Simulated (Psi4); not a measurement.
# doublet CH3BO+ at 3 levels

Wanted: a comparison of 3 runs (U-wB97X/def2-TZVP, UBHLYP/def2-TZVP, UCAM-B3LYP/def2-TZVP) of doublet CH3BO+. 

Program for the calculation: Psi4 1.11.

1 further run of the same task is left out (set aside as unsound or not needed). Runs told in other sessions of the task aren't counted.

**1. The molecule**

The species is CH3BO+ (6 atoms), meant as a doublet with charge +1. SMILES of the parent species: `[BH3-]C#[O+]`. Geometry: relaxed at PBE0-D4/def2-TZVP. That shape belongs to the parent species and isn't relaxed for this state.

Bond lengths: B1–C2 1.512 Å, C2–O3 1.127 Å, B1–H4 1.209 Å, B1–H5 1.209 Å, B1–H6 1.209 Å. Angles: B1–C2–O3 179.9°, C2–B1–H4 104.6°, C2–B1–H5 104.5°, C2–B1–H6 104.5°, H4–B1–H5 113.9°, H4–B1–H6 113.9°, H5–B1–H6 113.9°.

**2. A single-point energy at U-wB97X/def2-TZVP (run 1)**

ch3bo.xyz reads:

```xyz
6
CH3BO
B     -0.275160     0.419730    -0.199910
C      0.494180    -0.755680     0.359250
O      1.068320    -1.631140     0.776320
H     -1.437140     0.121710    -0.050320
H      0.069540     0.485120    -1.356800
H      0.080260     1.360240     0.471460
```

job.py reads:

```python
import psi4

psi4.set_memory(2200000000)
psi4.set_num_threads(1)
psi4.core.set_output_file('output.dat', False)

with open('ch3bo.xyz') as f:
    atoms = ''.join(f.readlines()[2:])
molecule = psi4.geometry('1 2\n' + atoms + 'symmetry c1\nno_reorient\nno_com')

options = {'basis': 'def2-TZVP', 'reference': 'uks', 'puream': True, 'e_convergence': 1e-09, 'd_convergence': 1e-08, 'scf_type': 'pk', 'dft_radial_points': 99, 'dft_spherical_points': 590, 'maxiter': 100}
psi4.set_options(options)

energy_value, wavefunction = psi4.energy("wb97x", return_wfn=True)
print('E =', round(energy_value, 9))
```

Launch:

```sh
$ python job.py
```

output.dat:

```text
[...]
  Running in c1 symmetry.
[...]
  Nuclear repulsion =   56.830250486033535
[...]
  Multiplicity = 2
[...]
  Nalpha       = 11
  Nbeta        = 10
[...]
    Number of basis functions: 111
[...]
   @UKS iter   1:  -139.47783654903427   -3.50519e-01   2.55798e-03 DIIS/ADIIS
[...]
   @UKS iter  26:  -139.53091733033125   -4.88853e-12   4.40273e-09 DIIS
[...]
   @S^2 Observed:                7.588412962E-01
[...]
  @UKS Final Energy:  -139.53091733033125
   => Energetics <=
    Nuclear Repulsion Energy =             56.8302504860335347
    One-Electron Energy =                -294.6905206012108351
    Two-Electron Energy =                 111.4654495784529189
    DFT Exchange-Correlation Energy =     -13.1360967936068782
    Empirical Dispersion Energy =           0.0000000000000000
    VV10 Nonlocal Energy =                  0.0000000000000000
    Total Energy =                       -139.5309173303312491
  UHF NO Occupations:
  HONO-2 :    9  A 1.9990808
  HONO-1 :   10  A 1.9974293
[...]
 Multipole Moments:
 ------------------------------------------------------------------------------------
     Multipole            Electronic (a.u.)      Nuclear  (a.u.)        Total (a.u.)
 ------------------------------------------------------------------------------------
 L = 1.  Multiply by 2.5417464519 to convert [e a0] to [Debye]
 Dipole X            :        -16.4842308           16.7212416            0.2370108
 Dipole Y            :         25.4894403          -25.5443351           -0.0548948
 Dipole Z            :        -11.8946472           12.1525453            0.2578981
 Magnitude           :                                                    0.3545405
[...]
```

On the terminal:

```text
E = -139.53091733
```

It took 59 s on 1 thread of AMD EPYC 7R43 (Zen 3), shared host; peak memory 0.97 GiB.

**3. Energy and gradient at UBHLYP/def2-TZVP (run 2)**

job.dat reads:

```
memory 2200 mb

molecule molecule1 {
  1 2
  B     -0.275160     0.419730    -0.199910
  C      0.494180    -0.755680     0.359250
  O      1.068320    -1.631140     0.776320
  H     -1.437140     0.121710    -0.050320
  H      0.069540     0.485120    -1.356800
  H      0.080260     1.360240     0.471460
  symmetry c1
  no_reorient
  no_com
}

set reference uks
set puream true
set e_convergence 1e-09
set d_convergence 1e-08
set scf_type pk
set dft_radial_points 99
set dft_spherical_points 590
set maxiter 100

result = gradient('bhhlyp/def2-TZVP')
```

Launch:

```sh
$ psi4 -n 1 job.dat job.out
```

job.out:

```text
[...]
  Running in c1 symmetry.
[...]
  Nuclear repulsion =   56.830250486033535
[...]
  Multiplicity = 2
[...]
  Nalpha       = 11
  Nbeta        = 10
[...]
    Number of basis functions: 111
[...]
   @UKS iter   1:  -139.43953323054026   -2.70477e-01   2.75283e-03 ADIIS/DIIS
[...]
   @UKS iter  35:  -139.49372335884252   -1.08002e-12   3.68699e-09 DIIS
[...]
   @S^2 Observed:                7.647829494E-01
[...]
  @UKS Final Energy:  -139.49372335884252
   => Energetics <=
    Nuclear Repulsion Energy =             56.8302504860335347
    One-Electron Energy =                -294.6351161258587013
    Two-Electron Energy =                 108.0337378383124616
    DFT Exchange-Correlation Energy =      -9.7225955573298233
    Empirical Dispersion Energy =           0.0000000000000000
    VV10 Nonlocal Energy =                  0.0000000000000000
    Total Energy =                       -139.4937233588425158
  UHF NO Occupations:
  HONO-2 :    9  A 1.9984877
  HONO-1 :   10  A 1.9956652
[...]
  -Total Gradient:
     Atom            X                  Y                   Z
    ------   -----------------  -----------------  -----------------
       1        0.026787159274     0.065803018667     0.049206943125
       2       -0.052858195371     0.084349426481    -0.037389073518
       3        0.036043361567    -0.054042836915     0.026427569539
       4        0.004948920898    -0.019404914124    -0.022929534249
       5       -0.017298366955    -0.024797743917    -0.003618371689
       6        0.002377133532    -0.051907009061    -0.011697514010
[...]
```

Run time: 74 s. Hardware: 1 thread of AMD EPYC 7R43 (Zen 3), shared host; peak memory 0.82 GiB.

**4. A single-point energy at UCAM-B3LYP/def2-TZVP (run 3)**

ch3bo.inp reads:

```
memory 2200 mb

molecule {
  1 2
  B     -0.275160     0.419730    -0.199910
  C      0.494180    -0.755680     0.359250
  O      1.068320    -1.631140     0.776320
  H     -1.437140     0.121710    -0.050320
  H      0.069540     0.485120    -1.356800
  H      0.080260     1.360240     0.471460
  symmetry c1
}

set globals {
  reference uks
  puream true
  e_convergence 1e-09
  d_convergence 1e-08
  scf_type pk
  dft_radial_points 99
  dft_spherical_points 590
  maxiter 100
}

energy_value = energy("cam-b3lyp/def2-TZVP")
print_variables()
```

Launch:

```sh
$ psi4 -i ch3bo.inp -o ch3bo.out -n 1
```

ch3bo.out:

```text
[...]
  Running in c1 symmetry.
[...]
  Nuclear repulsion =   56.830250486033535
[...]
  Multiplicity = 2
[...]
  Nalpha       = 11
  Nbeta        = 10
[...]
    Number of basis functions: 111
[...]
   @UKS iter   1:  -139.44834621380178   -2.63358e-01   2.88388e-03 ADIIS/DIIS
[...]
   @UKS iter  29:  -139.50564959067756    1.96110e-12   3.96550e-09 DIIS
[...]
   @S^2 Observed:                7.604685407E-01
[...]
  @UKS Final Energy:  -139.50564959067756
   => Energetics <=
    Nuclear Repulsion Energy =             56.8302504860335347
    One-Electron Energy =                -294.6844248608673524
    Two-Electron Energy =                 112.0024889362736360
    DFT Exchange-Correlation Energy =     -13.6539641521173891
    Empirical Dispersion Energy =           0.0000000000000000
    VV10 Nonlocal Energy =                  0.0000000000000000
    Total Energy =                       -139.5056495906775638
  UHF NO Occupations:
  HONO-2 :    9  A 1.9988660
  HONO-1 :   10  A 1.9968821
[...]
 Multipole Moments:
 ------------------------------------------------------------------------------------
     Multipole            Electronic (a.u.)      Nuclear  (a.u.)        Total (a.u.)
 ------------------------------------------------------------------------------------
 L = 1.  Multiply by 2.5417464519 to convert [e a0] to [Debye]
 Dipole X            :          1.1595333           -1.7680871           -0.6085538
 Dipole Y            :         -1.4495814            2.7021024            1.2525211
 Dipole Z            :          0.9327775           -1.2851222           -0.3523447
 Magnitude           :                                                    1.4364169
[...]
```

It took 70 s on 1 thread of AMD EPYC 7R43 (Zen 3), shared host; peak memory 0.97 GiB.

**5. All runs side by side**

```tsv
run	level	task	energy (Eh)	HOMO energy (eV)	LUMO energy (eV)	⟨S²⟩	wall time
1	U-wB97X/def2-TZVP	energy	-139.530917	-19.48	-12.53	0.759	59 s
2	UBHLYP/def2-TZVP	gradient	-139.493723	-18.28	-13.65	0.765	74 s
3	UCAM-B3LYP/def2-TZVP	energy	-139.505650	-18.46	-13.55	0.760	70 s
```

**6. Summary of results**

| quantity | value |
| --- | --- |
| run 3: total energy | -139.50565 Eh |
| run 3: HOMO energy (highest over α and β) | -18.46 eV |
| run 3: LUMO energy (lowest over α and β) | -13.55 eV |
| run 3: ⟨S²⟩ | 0.760 |

What this shows: Totals of different functionals can't be ranked against each other. All runs together took 3.4 min, the longest 74 s.
